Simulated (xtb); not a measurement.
# GFN-FF run of C4H6O2 (gamma-butyrolactone)

Aim: the energy change on altering one bond length of C4H6O2 (gamma-butyrolactone) at GFN-FF, from 2 runs. 

The results are computed with xtb 6.7.1.

10 further runs of the same task are left out: 10 set aside as unsound or not needed.

**1. The system as given**

The species is C4H6O2 (12 atoms), meant as a singlet with charge 0. As SMILES, `O=C1CCCO1`. The coordinates come from a GFN2-xTB relaxation. This is one conformer, not always the lowest.

Bond lengths: O1–C2 1.195 Å, C2–C3 1.524 Å, C3–C4 1.524 Å, C4–C5 1.534 Å, C2–O6 1.341 Å, C5–O6 1.420 Å, C3–H7 1.092 Å, C3–H8 1.087 Å, C4–H9 1.091 Å, C4–H10 1.087 Å, C5–H11 1.096 Å, C5–H12 1.091 Å. Some angles: O1–C2–C3 127.2°, O1–C2–O6 123.1°, C3–C2–O6 109.7°, C2–C3–C4 103.2°, C3–C4–C5 102.1°, C4–C5–O6 106.2°, C2–O6–C5 111.5°, C2–C3–H7 107.8°, C2–C3–H8 110.7°, C4–C3–H7 112.2°.

**2. Energy and gradient at GFN-FF**

start.xyz

```xyz
12
C4H6O2
O     -1.44629    -0.73664     2.05674
C     -0.87862    -0.40271     1.05976
C      0.61837    -0.47302     0.78366
C      0.78861     0.42129    -0.43854
C     -0.60795     0.37216    -1.07093
O     -1.51230     0.09715    -0.01126
H      0.86952    -1.51407     0.57043
H      1.18508    -0.15596     1.65566
H      1.02854     1.44054    -0.13368
H      1.55463     0.07195    -1.12654
H     -0.68919    -0.43290    -1.81080
H     -0.91040     1.31222    -1.53451
```

Run with:

```sh
xtb start.xyz --grad --gff > xtb.out 2> xtb.err
```

The program printed:

```text
* xtb version 6.7.1
   ID    Z sym.   atoms
    1    8 O      1, 6
    2    6 C      2-5
    3    1 H      7-12

           -------------------------------------------------
          |                Calculation Setup                |
           -------------------------------------------------

          program call               : xtb start.xyz --grad --gff
          coordinate file            : start.xyz
          omp threads                :                     1

          ==================== Thresholds ====================
          CN  :   150.00000
          rep :   500.00000
          disp:  2500.00000
          HB1 :   250.00000
          HB2 :   450.00000

          Pauling EN used:
          Z : 1  EN :  2.20
          Z : 6  EN :  2.55
          Z : 8  EN :  3.44
          electric field strengths (au): 0.000

           -------------------------------------------------
          |           Force Field Initialization            |
           -------------------------------------------------

          distances ...
          ----------------------------------------
          generating topology and atomic info file ...
          pair mat ...
          computing topology distances matrix with Floyd-Warshall algo ...
          making topology EEQ charges ...
          #fragments for EEQ constrain: 1
          ----------------------------------------
          generating topology and atomic info file ...
          pair mat ...
          computing topology distances matrix with Floyd-Warshall algo ...
          making topology EEQ charges ...
          #fragments for EEQ constrain: 1
          rings ...
          # BATM   78
          # H in HB   6

  atom   neighbors  erfCN metchar sp-hybrid imet pi  qest     coordinates
    1  O       1    0.98   0.00         2    0    1  -0.363   -2.733092   -1.392048    3.886675
    2  C       3    2.85   0.00         2    0    1   0.228   -1.660351   -0.761012    2.002656
    3  C       4    3.50   0.00         3    0    0  -0.036    1.168550   -0.893878    1.480903
    4  C       4    3.50   0.00         3    0    0  -0.038    1.490257    0.796123   -0.828720
    5  C       4    3.54   0.00         3    0    0   0.064   -1.148859    0.703280   -2.023764
    6  O       2    1.92   0.00         3    0    1  -0.314   -2.857833    0.183587   -0.021278
    7  H       1    0.97   0.00         0    0    0   0.081    1.643155   -2.861178    1.077956
    8  H       1    0.97   0.00         0    0    0   0.081    2.239477   -0.294722    3.128744
    9  H       1    0.97   0.00         0    0    0   0.074    1.943659    2.722226   -0.252619
   10  H       1    0.97   0.00         0    0    0   0.074    2.937825    0.135966   -2.128852
   11  H       1    0.97   0.00         0    0    0   0.074   -1.302380   -0.818062   -3.421916
   12  H       1    0.97   0.00         0    0    0   0.074   -1.720407    2.479736   -2.899804

          #atoms :   12
          #bonds :   12
          #angl  :   22
          #tors  :   30
          #nmol  :   1
          #optfrag :   1
           -------------------------------------------------
          |                   G F N - F F                   |
          |          A general generic force-field          |
          |                  Version 1.0.3                  |
           -------------------------------------------------
          Number of HB bonds (bound hydrogen)     36
          Number of HB bonds (unbound hydrogen)   0
          Number of XB bonds                      0

 E+G (total)                   0 d,  0 h,  0 min,  0.000 sec
 distance/D3 list               ...        0 min,  0.000 sec (  0.946%)
 non bonded repulsion           ...        0 min,  0.000 sec ( 13.452%)
 dCN                            ...        0 min,  0.000 sec (  4.604%)
 EEQ energy and q               ...        0 min,  0.000 sec (  9.489%)
 D3                             ...        0 min,  0.000 sec ( 12.143%)
 EEQ gradient                   ...        0 min,  0.000 sec (  2.399%)
 bonds                          ...        0 min,  0.000 sec (  8.876%)
 bend and torsion               ...        0 min,  0.000 sec ( 21.983%)
 bonded ATM                     ...        0 min,  0.000 sec ( 11.177%)
 HB/XB (incl list setup)        ...        0 min,  0.000 sec (  9.226%)

         :::::::::::::::::::::::::::::::::::::::::::::::::::::
         ::                     SUMMARY                     ::
         :::::::::::::::::::::::::::::::::::::::::::::::::::::
         :: total energy              -1.959185070256 Eh    ::
         :: gradient norm              0.046707146433 Eh/a0 ::
         ::.................................................::
         :: bond energy               -1.993568871470 Eh    ::
         :: angle energy               0.005586112329 Eh    ::
         :: torsion energy             0.007141506760 Eh    ::
         :: repulsion energy           0.137743358035 Eh    ::
         :: electrostat energy        -0.111987120375 Eh    ::
         :: dispersion energy         -0.005473962749 Eh    ::
         :: HB energy                  0.000000000000 Eh    ::
         :: XB energy                  0.000000000000 Eh    ::
         :: bonded atm energy          0.001373907214 Eh    ::
         :: external energy            0.000000000000 Eh    ::
         :: add. restraining           0.000000000000 Eh    ::
         :: total charge               0.000000000000 e     ::
         :::::::::::::::::::::::::::::::::::::::::::::::::::::

           -------------------------------------------------
          |                Property Printout                |
           -------------------------------------------------

molecular dipole:
                 x           y           z       tot (Debye)
 q only:        1.813       0.400      -1.403       5.915

           -------------------------------------------------
          | TOTAL ENERGY               -1.959185070256 Eh   |
          | GRADIENT NORM               0.046707146433 Eh/α |
           -------------------------------------------------
########################################################################
[WARNING] Runtime exception occurred
-1- gfnff_setup: Could not read topology file.
########################################################################

------------------------------------------------------------------------
------------------------------------------------------------------------
 total:
 * wall-time:     0 d,  0 h,  0 min,  0.003 sec
 *  cpu-time:     0 d,  0 h,  0 min,  0.003 sec
 * ratio c/w:     0.999 speedup
 SCF:
 * wall-time:     0 d,  0 h,  0 min,  0.000 sec
 *  cpu-time:     0 d,  0 h,  0 min,  0.000 sec
 * ratio c/w:     0.999 speedup
```

Standard error:

```text
normal termination of xtb
```

Run time: 0.026 s. Hardware: 1 thread of Intel Xeon Platinum 8259CL at 2.50GHz (Skylake/Cascade Lake), shared host.

**3. The distorted shape at the same level**

xcontrol

```
$chrg 0
$spin 0
$end
```

mol.coord

```
$coord
     -2.893714937926     -1.481911888575      3.639523698901  o
     -1.820974108760     -0.850875643778      1.755504547172  c
      1.007927002544     -0.983742287601      1.233751164163  c
      1.329633978000      0.706258682913     -1.075872105355  c
     -1.309481938607      0.613416438410     -2.270916009307  c
     -3.018455759412      0.093722856877     -0.268429926825  o
      1.482531718744     -2.951041669643      0.830804862609  h
      2.239476635772     -0.294721686397      3.128743955498  h
      1.783035967082      2.632362035438     -0.499770199001  h
      2.777201983986      0.046101758536     -2.376003679097  h
     -1.463003288972     -0.907926475481     -3.669067677134  h
     -1.881029605000      2.389872379126     -3.146955246161  h
$end
```

Run with:

```sh
xtb mol.coord --input xcontrol --gfnff --grad -P 1 > xtb.out
```

The program printed:

```text
* xtb version 6.7.1
   ID    Z sym.   atoms
    1    8 o      1, 6
    2    6 c      2-5
    3    1 h      7-12

           -------------------------------------------------
          |                Calculation Setup                |
           -------------------------------------------------

          program call               : xtb mol.coord --input xcontrol --gfnff --grad -P 1
          coordinate file            : mol.coord
          omp threads                :                     1

          ==================== Thresholds ====================
          CN  :   150.00000
          rep :   500.00000
          disp:  2500.00000
          HB1 :   250.00000
          HB2 :   450.00000

          Pauling EN used:
          Z : 1  EN :  2.20
          Z : 6  EN :  2.55
          Z : 8  EN :  3.44
          electric field strengths (au): 0.000

           -------------------------------------------------
          |           Force Field Initialization            |
           -------------------------------------------------

          distances ...
          ----------------------------------------
          generating topology and atomic info file ...
          pair mat ...
          computing topology distances matrix with Floyd-Warshall algo ...
          making topology EEQ charges ...
          #fragments for EEQ constrain: 1
          ----------------------------------------
          generating topology and atomic info file ...
          pair mat ...
          computing topology distances matrix with Floyd-Warshall algo ...
          making topology EEQ charges ...
          #fragments for EEQ constrain: 1
          rings ...
          # BATM   78
          # H in HB   6

  atom   neighbors  erfCN metchar sp-hybrid imet pi  qest     coordinates
    1  o       1    0.98   0.00         2    0    1  -0.363   -2.893715   -1.481912    3.639524
    2  c       3    2.85   0.00         2    0    1   0.228   -1.820974   -0.850876    1.755505
    3  c       4    3.45   0.00         3    0    0  -0.036    1.007927   -0.983742    1.233751
    4  c       4    3.50   0.00         3    0    0  -0.038    1.329634    0.706259   -1.075872
    5  c       4    3.54   0.00         3    0    0   0.064   -1.309482    0.613416   -2.270916
    6  o       2    1.92   0.00         3    0    1  -0.314   -3.018456    0.093723   -0.268430
    7  h       1    0.97   0.00         0    0    0   0.081    1.482532   -2.951042    0.830805
    8  h       1    0.89   0.04         0    0    0   0.081    2.239477   -0.294722    3.128744
    9  h       1    0.97   0.00         0    0    0   0.074    1.783036    2.632362   -0.499770
   10  h       1    0.97   0.00         0    0    0   0.074    2.777202    0.046102   -2.376004
   11  h       1    0.97   0.00         0    0    0   0.074   -1.463003   -0.907926   -3.669068
   12  h       1    0.97   0.00         0    0    0   0.074   -1.881030    2.389872   -3.146955

          #atoms :   12
          #bonds :   12
          #angl  :   22
          #tors  :   30
          #nmol  :   1
          #optfrag :   1
           -------------------------------------------------
          |                   G F N - F F                   |
          |          A general generic force-field          |
          |                  Version 1.0.3                  |
           -------------------------------------------------
          Number of HB bonds (bound hydrogen)     36
          Number of HB bonds (unbound hydrogen)   0
          Number of XB bonds                      0

 E+G (total)                   0 d,  0 h,  0 min,  0.000 sec
 distance/D3 list               ...        0 min,  0.000 sec (  0.928%)
 non bonded repulsion           ...        0 min,  0.000 sec ( 13.491%)
 dCN                            ...        0 min,  0.000 sec (  4.626%)
 EEQ energy and q               ...        0 min,  0.000 sec (  9.812%)
 D3                             ...        0 min,  0.000 sec ( 11.758%)
 EEQ gradient                   ...        0 min,  0.000 sec (  2.801%)
 bonds                          ...        0 min,  0.000 sec (  8.851%)
 bend and torsion               ...        0 min,  0.000 sec ( 21.464%)
 bonded ATM                     ...        0 min,  0.000 sec ( 11.680%)
 HB/XB (incl list setup)        ...        0 min,  0.000 sec (  8.857%)

         :::::::::::::::::::::::::::::::::::::::::::::::::::::
         ::                     SUMMARY                     ::
         :::::::::::::::::::::::::::::::::::::::::::::::::::::
         :: total energy              -1.946981829289 Eh    ::
         :: gradient norm              0.123230584685 Eh/a0 ::
         ::.................................................::
         :: bond energy               -1.974667251811 Eh    ::
         :: angle energy               0.005466270495 Eh    ::
         :: torsion energy             0.006885669572 Eh    ::
         :: repulsion energy           0.131364631906 Eh    ::
         :: electrostat energy        -0.111935207240 Eh    ::
         :: dispersion energy         -0.005479774946 Eh    ::
         :: HB energy                  0.000000000000 Eh    ::
         :: XB energy                  0.000000000000 Eh    ::
         :: bonded atm energy          0.001383832734 Eh    ::
         :: external energy            0.000000000000 Eh    ::
         :: add. restraining           0.000000000000 Eh    ::
         :: total charge               0.000000000000 e     ::
         :::::::::::::::::::::::::::::::::::::::::::::::::::::

           -------------------------------------------------
          |                Property Printout                |
           -------------------------------------------------

molecular dipole:
                 x           y           z       tot (Debye)
 q only:        1.826       0.404      -1.384       5.914

           -------------------------------------------------
          | TOTAL ENERGY               -1.946981829289 Eh   |
          | GRADIENT NORM               0.123230584685 Eh/α |
           -------------------------------------------------
########################################################################
[WARNING] Runtime exception occurred
-1- gfnff_setup: Could not read topology file.
########################################################################

------------------------------------------------------------------------
------------------------------------------------------------------------
 total:
 * wall-time:     0 d,  0 h,  0 min,  0.003 sec
 *  cpu-time:     0 d,  0 h,  0 min,  0.003 sec
 * ratio c/w:     0.999 speedup
 SCF:
 * wall-time:     0 d,  0 h,  0 min,  0.000 sec
 *  cpu-time:     0 d,  0 h,  0 min,  0.000 sec
 * ratio c/w:     0.999 speedup
```

Standard error:

```text
normal termination of xtb
```

Wall time 0.026 s (1 thread of Intel Xeon Platinum 8259CL at 2.50GHz (Skylake/Cascade Lake), shared host).

**4. What came out**

At GFN-FF:

| quantity | value |
| --- | --- |
| first shape: steric energy (arbitrary zero) | -1.95919 Eh |
| first shape: dipole moment (from atomic charges) | 5.92 D |
| first shape: dispersion energy | -14.37 kJ/mol |
| first shape: largest force on an atom | 1.527 eV/Å |
| distorted shape: steric energy (arbitrary zero) | -1.94698 Eh |
| distorted shape: dipole moment (from atomic charges) | 5.91 D |
| distorted shape: dispersion energy | -14.39 kJ/mol |
| distorted shape: largest force on an atom | 4.171 eV/Å |
| energy change with the C3–H8 bond stretched from 1.087 to 1.250 Å | 0.332 eV |

With the C3–H8 bond stretched from 1.087 to 1.250 Å the energy rises by 0.33 eV (7.7 kcal/mol). The first shape isn't relaxed at this level, so the change isn't measured from a minimum. The largest force (first shape) is 1.53 eV/Å: the shape isn't a stationary point for this species at this level.
